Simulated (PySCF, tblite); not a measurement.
# C₄H₁₀O: bond homolysis, part 3 of 4

tblite 0.8.0 and PySCF 2.14.0. Atoms count from 0.

## 16. Relaxing the molecule with GFN2-xTB

This step treats CH₃O radical, labelled `[CH2]O` (the label fixes atoms and charge, not where charge and spin sit).

Job settings and geometry (Å):

```
{"job": {"kind": "relax", "xc": "GFN2-xTB", "basis": "xTB"}, "charge": 0, "multiplicity": 2}
C      1.094700     0.745000    -0.630800
O      2.468700     0.805800    -0.796700
H      0.693000     0.966500    -1.613200
H      0.745500     1.550100     0.048800
H      2.882900     0.565500     0.081200
```

The log of the run:

```text
step      E/eV     max force
  0    -207.49077    2.469
  1    -207.62374    1.539
  2    -207.70737    0.810
  3    -207.77521    0.552
  4    -207.80064    0.189
  5    -207.80282    0.192
  6    -207.80522    0.185
  7    -207.80873    0.140
  8    -207.81101    0.091
  9    -207.81188    0.086
 10    -207.81258    0.096
 11    -207.81406    0.126
 12    -207.81565    0.145
 13    -207.81624    0.083
 14    -207.81663    0.057
 15    -207.81679    0.059
 16    -207.81712    0.069
 17    -207.81736    0.055
 18    -207.81748    0.035
 19    -207.81753    0.023
 20    -207.81755    0.016
 21    -207.81757    0.010
```

The steps of the relaxation:

| step | energy from step 0 (eV) | largest force (eV/Å) |
| --- | --- | --- |
| 0 | 0.0000 | 2.4694 |
| 1 | -0.1330 | 1.5390 |
| 2 | -0.2166 | 0.8101 |
| 3 | -0.2844 | 0.5518 |
| 4 | -0.3099 | 0.1885 |
| 5 | -0.3120 | 0.1923 |
| 6 | -0.3144 | 0.1852 |
| 7 | -0.3180 | 0.1402 |
| 8 | -0.3202 | 0.0906 |
| 9 | -0.3211 | 0.0859 |
| 10 | -0.3218 | 0.0964 |
| 11 | -0.3233 | 0.1263 |
| 12 | -0.3249 | 0.1452 |
| 13 | -0.3255 | 0.0830 |
| 14 | -0.3259 | 0.0569 |
| 15 | -0.3260 | 0.0589 |
| 16 | -0.3263 | 0.0693 |
| 17 | -0.3266 | 0.0550 |
| 18 | -0.3267 | 0.0352 |
| 19 | -0.3268 | 0.0229 |
| 20 | -0.3268 | 0.0158 |
| 21 | -0.3268 | 0.0099 |

Close pairs (by a distance rule), those that changed most:

| bond | before (Å) | after (Å) | change (Å) |
| --- | --- | --- | --- |
| O1–H4 | 1.000 | 0.962 | -0.038 |
| C0–H3 | 1.110 | 1.074 | -0.036 |
| C0–O1 | 1.385 | 1.365 | -0.020 |
| C0–H2 | 1.084 | 1.071 | -0.014 |

The next job starts from the end point, and lists it.

## 17. Infrared spectrum with GFN2-xTB

Job settings and geometry (Å):

```
{"job": {"kind": "ir", "xc": "GFN2-xTB", "basis": "xTB"}, "charge": 0, "multiplicity": 2}
C      1.140613     0.919016    -0.708168
O      2.471981     0.626387    -0.778517
H      0.650415     0.952005    -1.659357
H      0.752797     1.452841     0.138999
H      2.868995     0.682700     0.096400
```

The log of the run:

```text
mode    cm-1     km/mol
  1     386.1     18.76
  2     491.0    168.58
  3     993.8     39.09
  4    1242.9     10.90
  5    1254.0    123.69
  6    1384.1     26.17
  7    3107.9     38.74
  8    3186.4     25.86
  9    3555.1     17.34
ZPE 93.316  H(298)-E 104.879  G(298)-E 32.776 kJ/mol  S 241.83 J/(mol K)
```

The strongest bands and the atoms that carry them (share of the mass-weighted mode):

| cm⁻¹ | km/mol | atoms |
| --- | --- | --- |
| 386 | 18.8 | H3 46 %, H4 33 %, C0 13 % |
| 491 | 168.6 | H2 52 %, H4 31 %, C0 11 % |
| 994 | 39.1 | H2 37 %, H4 30 %, H3 25 % |
| 1254 | 123.7 | O1 37 %, H3 24 %, C0 22 %, H4 16 % |
| 1384 | 26.2 | H3 39 %, H2 38 %, C0 20 % |
| 3108 | 38.7 | H3 82 %, H2 13 % |
| 3186 | 25.9 | H2 80 %, H3 11 % |
| 3555 | 17.3 | H4 94 % |

## 18. Single point (C₃H₇ radical): M06-2X/def2-TZVP

Geometry: GFN2-xTB.

Job settings and geometry (Å):

```
{"job": {"kind": "sp", "xc": "M06-2X", "basis": "def2-TZVP", "grid": 3}, "charge": 0, "multiplicity": 2}
C     -1.600734     0.125886     0.862605
C     -0.961801    -0.828296    -0.143852
C      0.509275    -0.827753    -0.080886
H     -2.685897     0.080640     0.799774
H     -1.302831    -0.135577     1.875534
H     -1.285716     1.148237     0.665870
H     -1.346244    -1.844589     0.050914
H     -1.290407    -0.578681    -1.159333
H      1.015679    -0.550583     0.822364
H      1.090055    -1.191239    -0.905599
```

The log of the run:

```text
coarse grid: 32848 points
cycle   1  E = -118.4213301049  dE =  1.788e-01  |g| = 1.705e-01  |ddm| = 1.429e+00
cycle   2  E = -118.4325402642  dE = -1.121e-02  |g| = 1.188e-01  |ddm| = 2.308e-01
cycle   3  E = -118.4398215586  dE = -7.281e-03  |g| = 2.485e-02  |ddm| = 9.631e-02
cycle   4  E = -118.4403104387  dE = -4.889e-04  |g| = 6.068e-03  |ddm| = 3.097e-02
cycle   5  E = -118.4403462114  dE = -3.577e-05  |g| = 3.461e-03  |ddm| = 7.820e-03
cycle   6  E = -118.4403561815  dE = -9.970e-06  |g| = 7.414e-04  |ddm| = 4.884e-03
final grid: 111016 points
cycle   7  E = -118.4410760704  dE = -4.854e-06  |g| = 1.149e-03  |ddm| = 7.624e-03
cycle   8  E = -118.4410763308  dE = -2.605e-07  |g| = 9.882e-04  |ddm| = 1.552e-03
cycle   9  E = -118.4410767904  dE = -4.596e-07  |g| = 1.063e-04  |ddm| = 5.860e-04
cycle  10  E = -118.4410768045  dE = -1.406e-08  |g| = 4.478e-05  |ddm| = 2.108e-04
cycle  11  E = -118.4410768063  dE = -1.822e-09  |g| = 1.677e-05  |ddm| = 7.409e-05
converged SCF energy = -118.4410768063
```

Run time: 15 s. Hardware: 1 thread of Arm Neoverse V1, shared host.

## 19. Single point (CH3O radical): M06-2X/def2-TZVP

Geometry: GFN2-xTB.

Job settings and geometry (Å):

```
{"job": {"kind": "sp", "xc": "M06-2X", "basis": "def2-TZVP", "grid": 3}, "charge": 0, "multiplicity": 2}
C      1.140613     0.919016    -0.708168
O      2.471981     0.626387    -0.778517
H      0.650415     0.952005    -1.659357
H      0.752797     1.452841     0.138999
H      2.868995     0.682700     0.096400
```

The log of the run:

```text
coarse grid: 17776 points
cycle   1  E = -115.0136905876  dE =  1.293e-01  |g| = 3.236e-01  |ddm| = 1.076e+00
cycle   2  E = -115.0048655495  dE =  8.825e-03  |g| = 3.810e-01  |ddm| = 3.625e-01
cycle   3  E = -115.0531336855  dE = -4.827e-02  |g| = 3.211e-02  |ddm| = 1.891e-01
cycle   4  E = -115.0536172090  dE = -4.835e-04  |g| = 8.265e-03  |ddm| = 2.264e-02
cycle   5  E = -115.0536859000  dE = -6.869e-05  |g| = 3.680e-03  |ddm| = 1.047e-02
cycle   6  E = -115.0536993225  dE = -1.342e-05  |g| = 1.494e-03  |ddm| = 5.006e-03
cycle   7  E = -115.0537025217  dE = -3.199e-06  |g| = 4.769e-04  |ddm| = 2.776e-03
final grid: 57624 points
cycle   8  E = -115.0538383008  dE = -3.576e-06  |g| = 5.045e-04  |ddm| = 3.320e-03
cycle   9  E = -115.0538385681  dE = -2.673e-07  |g| = 1.987e-04  |ddm| = 6.090e-04
cycle  10  E = -115.0538386337  dE = -6.552e-08  |g| = 1.497e-04  |ddm| = 3.357e-04
cycle  11  E = -115.0538386494  dE = -1.577e-08  |g| = 5.664e-05  |ddm| = 1.538e-04
cycle  12  E = -115.0538386541  dE = -4.657e-09  |g| = 1.864e-05  |ddm| = 9.629e-05
converged SCF energy = -115.0538386541
```

Wall time 3.7 s (1 thread of Arm Neoverse V1, shared host).

## 20. Optimising the geometry with GFN2-xTB

This step treats C4H9O radical, labelled `CCC[CH]O` (the label fixes atoms and charge, not where charge and spin sit).

Job settings and geometry (Å):

```
{"job": {"kind": "relax", "xc": "GFN2-xTB", "basis": "xTB"}, "charge": 0, "multiplicity": 2}
C     -1.602500     0.138200     0.857900
C     -0.946200    -0.741000    -0.188900
C      0.604100    -0.626200    -0.151900
C      1.075900     0.765700    -0.646100
O      2.476300     0.793300    -0.762300
H     -2.696800    -0.065000     0.883400
H     -1.209400    -0.029700     1.844500
H     -1.474100     1.203900     0.623500
H     -1.182900    -1.797500     0.043400
H     -1.321000    -0.513400    -1.157600
H      0.951000    -0.810600     0.850000
H      1.009400    -1.382100    -0.814700
H      0.736900     1.537800     0.086000
H      2.893500     0.567500     0.061000
```

The log of the run:

```text
step      E/eV     max force
  0    -465.65436    3.225
  1    -465.88081    1.731
  2    -465.94773    0.758
  3    -465.98695    0.547
  4    -466.01018    0.525
  5    -466.03892    0.708
  6    -466.07629    0.755
  7    -466.11077    0.652
  8    -466.13734    0.484
  9    -466.15894    0.428
 10    -466.17793    0.460
 11    -466.19918    0.502
 12    -466.21525    0.434
 13    -466.22762    0.479
 14    -466.24089    0.744
 15    -466.26214    0.495
 16    -466.29266    0.492
 17    -466.30637    0.308
 18    -466.31498    0.832
 19    -466.32812    0.329
 20    -466.33359    0.184
 21    -466.33802    0.128
 22    -466.33980    0.108
 23    -466.34245    0.087
 24    -466.34326    0.088
 25    -466.34414    0.090
 26    -466.34518    0.098
 27    -466.34645    0.093
 28    -466.34759    0.084
 29    -466.34851    0.087
 30    -466.34941    0.085
 31    -466.35046    0.074
 32    -466.35151    0.077
 33    -466.35237    0.067
 34    -466.35312    0.077
 35    -466.35393    0.089
 36    -466.35479    0.081
 37    -466.35551    0.063
 38    -466.35604    0.074
 39    -466.35656    0.079
 40    -466.35734    0.082
 41    -466.35846    0.082
 42    -466.35972    0.085
 43    -466.36087    0.107
 44    -466.36207    0.105
 45    -466.36351    0.101
 46    -466.36507    0.094
 47    -466.36643    0.097
 48    -466.36734    0.117
 49    -466.36823    0.097
 50    -466.36916    0.088
 51    -466.37007    0.081
 52    -466.37092    0.065
 53    -466.37161    0.069
 54    -466.37206    0.051
 55    -466.37243    0.046
 56    -466.37270    0.044
 57    -466.37310    0.063
 58    -466.37348    0.075
 59    -466.37397    0.071
 60    -466.37453    0.060
 61    -466.37514    0.050
 62    -466.37562    0.048
 63    -466.37594    0.049
 64    -466.37623    0.049
 65    -466.37664    0.079
 66    -466.37714    0.055
 67    -466.37768    0.049
 68    -466.37803    0.054
 69    -466.37826    0.050
 70    -466.37865    0.052
 71    -466.37948    0.061
 72    -466.38012    0.057
 73    -466.38071    0.055
 74    -466.38119    0.053
 75    -466.38168    0.056
 76    -466.38224    0.055
 77    -466.38288    0.077
 78    -466.38346    0.072
 79    -466.38414    0.076
 80    -466.38478    0.077
 81    -466.38569    0.068
 82    -466.38625    0.053
 83    -466.38693    0.058
 84    -466.38747    0.068
 85    -466.38815    0.082
 86    -466.38901    0.105
 87    -466.38988    0.104
 88    -466.39047    0.137
 89    -466.39131    0.069
 90    -466.39187    0.068
 91    -466.39286    0.125
 92    -466.39361    0.131
 93    -466.39422    0.078
 94    -466.39456    0.048
 95    -466.39482    0.048
 96    -466.39509    0.055
 97    -466.39536    0.077
 98    -466.39565    0.047
 99    -466.39605    0.046
100    -466.39656    0.061
101    -466.39716    0.066
102    -466.39774    0.066
103    -466.39834    0.062
104    -466.39900    0.057
105    -466.39951    0.132
106    -466.40024    0.067
107    -466.40075    0.067
108    -466.40122    0.059
109    -466.40164    0.059
110    -466.40252    0.076
111    -466.40349    0.091
112    -466.40414    0.075
113    -466.40475    0.063
114    -466.40533    0.048
115    -466.40537    0.140
116    -466.40580    0.064
117    -466.40592    0.035
118    -466.40597    0.041
119    -466.40603    0.031
120    -466.40609    0.037
121    -466.40618    0.031
122    -466.40625    0.027
123    -466.40631    0.020
124    -466.40636    0.018
125    -466.40641    0.022
126    -466.40647    0.023
127    -466.40655    0.018
128    -466.40662    0.027
129    -466.40669    0.024
130    -466.40670    0.064
131    -466.40677    0.027
132    -466.40683    0.030
133    -466.40667    0.242
134    -466.40708    0.050
135    -466.40733    0.034
136    -466.40641    0.128
137    -466.40743    0.264
138    -466.40745    0.079
139    -466.40816    0.036
140    -466.39290    1.094
141    -466.40831    0.060
142    -466.40842    0.080
143    -466.40833    0.329
144    -466.40870    0.151
145    -466.40877    0.174
146    -466.40900    0.258
147    -466.40923    0.269
148    -466.41054    0.225
149    -466.41164    0.187
150    -466.41171    0.091
151    -466.41249    0.123
152    -466.41283    0.202
153    -466.41348    0.239
154    -466.41438    0.230
155    -466.41463    0.158
156    -466.41471    0.120
157    -466.41547    0.166
158    -466.41574    0.133
159    -466.41610    0.137
160    -466.41666    0.115
161    -466.41694    0.152
162    -466.41720    0.144
163    -466.41743    0.151
164    -466.41780    0.147
165    -466.41882    0.131
166    -466.42053    0.202
167    -466.42090    0.222
168    -466.42291    0.177
169    -466.42371    0.083
170    -466.42535    0.158
171    -466.42641    0.169
172    -466.42802    0.166
173    -466.42933    0.172
174    -466.43103    0.203
175    -466.43203    0.112
176    -466.43261    0.081
177    -466.43321    0.079
178    -466.43348    0.026
179    -466.43368    0.033
180    -466.43389    0.039
181    -466.43396    0.022
182    -466.43399    0.015
183    -466.43400    0.008
```

Relaxation path: (not every step is listed)

| step | energy from step 0 (eV) | largest force (eV/Å) |
| --- | --- | --- |
| 0 | 0.0000 | 3.2255 |
| 1 | -0.2264 | 1.7311 |
| 2 | -0.2934 | 0.7582 |
| 3 | -0.3326 | 0.5472 |
| 4 | -0.3558 | 0.5253 |
| 5 | -0.3846 | 0.7084 |
| 6 | -0.4219 | 0.7546 |
| 7 | -0.4564 | 0.6515 |
| 8 | -0.4830 | 0.4844 |
| 25 | -0.6898 | 0.0896 |
| 42 | -0.7054 | 0.0851 |
| 59 | -0.7196 | 0.0714 |
| 76 | -0.7279 | 0.0553 |
| 93 | -0.7399 | 0.0776 |
| 110 | -0.7482 | 0.0762 |
| 127 | -0.7522 | 0.0181 |
| 144 | -0.7543 | 0.1513 |
| 161 | -0.7626 | 0.1520 |
| 178 | -0.7791 | 0.0258 |
| 179 | -0.7793 | 0.0330 |
| 180 | -0.7795 | 0.0390 |
| 181 | -0.7796 | 0.0224 |
| 182 | -0.7796 | 0.0147 |
| 183 | -0.7796 | 0.0083 |

Distances of close pairs at the start and the end, largest changes first:

| bond | before (Å) | after (Å) | change (Å) |
| --- | --- | --- | --- |
| C2–C3 | 1.551 | 1.478 | -0.072 |
| C3–H12 | 1.117 | 1.074 | -0.042 |
| C3–O4 | 1.405 | 1.372 | -0.034 |
| C1–H9 | 1.063 | 1.091 | +0.028 |
| C0–H5 | 1.113 | 1.088 | -0.026 |
| C2–H10 | 1.076 | 1.095 | +0.019 |
| C1–H8 | 1.107 | 1.092 | -0.015 |
| O4–H13 | 0.950 | 0.964 | +0.014 |

The final coordinates are the input of the step that follows.

## 21. Vibrational analysis with GFN2-xTB

Job settings and geometry (Å):

```
{"job": {"kind": "ir", "xc": "GFN2-xTB", "basis": "xTB"}, "charge": 0, "multiplicity": 2}
C     -1.246586     0.207774     1.045509
C     -0.923069    -0.678928    -0.149370
C      0.601922    -0.798680    -0.393726
C      1.245116     0.477196    -0.773032
O      1.711453     1.356162     0.171031
H     -2.322838     0.275631     1.187519
H     -0.808982    -0.199027     1.956068
H     -0.861120     1.212935     0.890860
H     -1.328662    -1.679723     0.014891
H     -1.389584    -0.268476    -1.046412
H      1.068703    -1.192706     0.515396
H      0.754295    -1.525693    -1.195991
H      1.035659     0.955862    -1.711938
H      1.777977     0.898564     1.017402
```

The log of the run:

```text
mode    cm-1     km/mol
  1      87.0      2.48
  2     111.4      1.09
  3     217.1     14.19
  4     285.8      9.09
  5     329.4      5.51
  6     403.3     64.65
  7     470.7     19.87
  8     528.1     82.39
  9     811.1     10.05
 10     867.0      0.69
 11     908.8      6.04
 12     985.6     19.05
 13    1055.4     39.13
 14    1073.8     24.92
 15    1087.6      1.13
 16    1175.3      8.02
 17    1207.6     16.97
 18    1250.9      0.56
 19    1257.2     16.18
 20    1302.1     26.90
 21    1331.5     11.43
 22    1376.8    137.53
 23    1414.9      3.72
 24    1469.3      2.15
 25    1486.6      0.42
 26    1506.2      1.74
 27    1510.3      3.08
 28    2936.0     40.42
 29    2951.8     30.47
 30    2966.6     61.06
 31    2990.4     29.74
 32    3018.3     66.34
 33    3034.0     42.12
 34    3041.4     24.62
 35    3132.3     33.70
 36    3523.0      9.52
ZPE 317.636  H(298)-E 338.097  G(298)-E 237.669 kJ/mol  S 336.84 J/(mol K)
```

The strongest bands and the atoms that carry them (share of the mass-weighted mode):

| cm⁻¹ | km/mol | atoms |
| --- | --- | --- |
| 403 | 64.7 | H13 39 %, C3 16 %, O4 15 % |
| 528 | 82.4 | H12 44 %, C3 25 %, H13 15 % |
| 1055 | 39.1 | H13 24 %, H12 15 %, H10 12 % |
| 1377 | 137.5 | C3 44 %, H12 15 %, O4 12 % |
| 2936 | 40.4 | H10 91 % |
| 2967 | 61.1 | H8 83 % |
| 3018 | 66.3 | H6 87 % |
| 3034 | 42.1 | H5 74 %, H7 15 % |

## 22. Single point (C4H9O radical, CCC[CH]O): M06-2X/def2-TZVP

Geometry: GFN2-xTB.

Settings changed since step 21:

```diff
@@ -1,2 +1,2 @@
-{"job": {"kind": "ir", "xc": "GFN2-xTB", "basis": "xTB"}, "charge": 0, "multiplicity": 2}
+{"job": {"kind": "sp", "xc": "M06-2X", "basis": "def2-TZVP", "grid": 3}, "charge": 0, "multiplicity": 2}
 C     -1.246586     0.207774     1.045509
```

The log of the run:

```text
coarse grid: 48152 points
cycle   1  E = -232.9211214395  dE =  6.053e-01  |g| = 3.731e-01  |ddm| = 1.884e+00
cycle   2  E = -232.9220580021  dE = -9.366e-04  |g| = 4.105e-01  |ddm| = 6.893e-01
cycle   3  E = -232.9796167688  dE = -5.756e-02  |g| = 5.023e-02  |ddm| = 3.171e-01
cycle   4  E = -232.9806457265  dE = -1.029e-03  |g| = 2.023e-02  |ddm| = 7.863e-02
cycle   5  E = -232.9808906683  dE = -2.449e-04  |g| = 6.471e-03  |ddm| = 2.537e-02
cycle   6  E = -232.9809278890  dE = -3.722e-05  |g| = 2.289e-03  |ddm| = 1.584e-02
cycle   7  E = -232.9809349186  dE = -7.030e-06  |g| = 8.886e-04  |ddm| = 7.427e-03
final grid: 158832 points
cycle   8  E = -232.9817570971  dE = -9.328e-06  |g| = 1.242e-03  |ddm| = 9.720e-03
cycle   9  E = -232.9817575668  dE = -4.697e-07  |g| = 1.101e-03  |ddm| = 1.923e-03
cycle  10  E = -232.9817581762  dE = -6.094e-07  |g| = 1.902e-04  |ddm| = 8.741e-04
cycle  11  E = -232.9817582393  dE = -6.308e-08  |g| = 8.821e-05  |ddm| = 5.337e-04
cycle  12  E = -232.9817582467  dE = -7.401e-09  |g| = 4.788e-05  |ddm| = 1.819e-04
converged SCF energy = -232.9817582467
```

Run time: 46 s. Hardware: 1 thread of Arm Neoverse V1, shared host; peak memory 0.81 GiB.

(Continued in part 4 of 4.)
